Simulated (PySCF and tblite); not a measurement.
The numbers below are computed, except where a source is named.
Conformers and averaged properties: C₅H₈, numbered as in [CH:1]#[C:2][CH2:3][CH2:4][CH3:5]

Search: ETKDG and KDG, MMFF94s, GFN2-xTB, 90 starts; geometries at PBE0-D3(BJ)/def2-SVP. Free energies are B3LYP-D3(BJ)/def2-TZVP (IEF-PCM, chloroform) single points with GFN2-xTB rigid-rotor and vibrational terms (modes under about 100 cm⁻¹ blended into free rotors). Symmetry numbers and mirror images are counted. Conformers within 3 kcal/mol (GFN2-xTB free energy) were kept, 8 at most. GIAO shieldings: WP04/pcSseg-1 (IEF-PCM, chloroform). Couplings: B3LYP/pcJ-1 (gas phase; spin-dipole term only for pairs with B, N, F, Si or P). Couplings are for ¹³C, ¹H; a prime marks the second kind of pair between the same two sets of atoms. Shifts are against TMS (¹H), TMS (¹³C) at the same level. Programs: PySCF with density fitting and tblite.

Torsions listed: C2–C3–C4–C5. Of a mirror pair one member is shown.

```tsv
conformer	shape	symmetry	E(GFN2) kcal/mol	E(DFT) kcal/mol	G(298.15 K) kcal/mol	weight %	dipole D
1	63°	C1 (pair)	0.03	0.06	0.00	63.2	1.08
2	180°	Cs	0.00	0.00	0.32	36.8	1.11
```

Weights (%) against temperature:

| T (K) | 1 | 2 | S(mix) cal/mol/K |
| --- | --- | --- | --- |
| 150 | 59.1 | 40.9 | 2.16 |
| 200 | 61.1 | 38.9 | 2.17 |
| 250 | 62.4 | 37.6 | 2.17 |
| 298.15 | 63.2 | 36.8 | 2.18 |
| 400 | 64.4 | 35.6 | 2.18 |

Averaged shifts at 298.15 K. ¹H: 2.15 (H3, 2H), 1.89 (H1, 1H), 1.38 (H4, 2H), 1.02 (H5, 3H) ppm. ¹³C: 82.1 (C2), 67.9 (C1), 28.0 (C4), 24.0 (C3), 16.9 (C5) ppm.

Averaged couplings (Hz): ¹J(C1,C2) 196.5, ¹J(C1,H1) 271.1, ³J(C1,H3) 5.0, ¹J(C2,C3) 74.2, ²J(H1,C2) 51.8, ²J(C2,H3) -10.8, ³J(C2,H4) 6.3, ¹J(C3,C4) 35.4, ³J(H1,C3) 3.8, ¹J(C3,H3) 135.2, ²J(C3,H4) -3.4, ³J(C3,H5) 6.7, ¹J(C4,C5) 37.4, ⁴J(H1,C4) -2.2, ²J(H3,C4) -4.7, ¹J(C4,H4) 134.0, ²J(C4,H5) -3.5, ³J(H3,C5) 5.2, ²J(H4,C5) -3.3, ¹J(C5,H5) 132.3, ⁴J(H1,H3) -4.1, ²J(H3,H3) -19.2, ³J(H3,H4) 7.8, ³J(H3,H4′) 8.0, ²J(H4,H4) -14.8, ³J(H4,H5) 8.3, ²J(H5,H5) -14.1.

Coordinates of conformer 1 (Å):

```xyz
13

C     2.528   -0.122    0.616
C     1.440    0.404    0.537
C     0.124    1.022    0.419
C    -0.778    0.351   -0.624
C    -1.113   -1.094   -0.295
H     3.495   -0.583    0.689
H     0.255    2.088    0.168
H    -0.370    0.999    1.406
H    -0.284    0.408   -1.608
H    -1.703    0.944   -0.706
H    -1.746   -1.545   -1.073
H    -1.654   -1.170    0.662
H    -0.199   -1.701   -0.208
```

Coordinates of conformer 2 (Å):

```xyz
13

C     2.969    0.562   -0.337
C     1.884    0.179    0.039
C     0.565   -0.268    0.467
C    -0.570    0.211   -0.443
C    -1.932   -0.271    0.027
H     3.936    0.898   -0.664
H     0.384    0.081    1.499
H     0.558   -1.371    0.517
H    -0.375   -0.139   -1.470
H    -0.549    1.312   -0.488
H    -2.734    0.083   -0.638
H    -2.158    0.092    1.043
H    -1.982   -1.371    0.052
```

Shifts are unscaled: against experiment ¹³C can be off by 15 ppm or more and ¹H by 0.8 ppm.

Search and properties took 72 s on 1 thread of Arm Neoverse V1, shared host (rough), launched as `OMP_NUM_THREADS=1 python ens_run.py task.json out`.
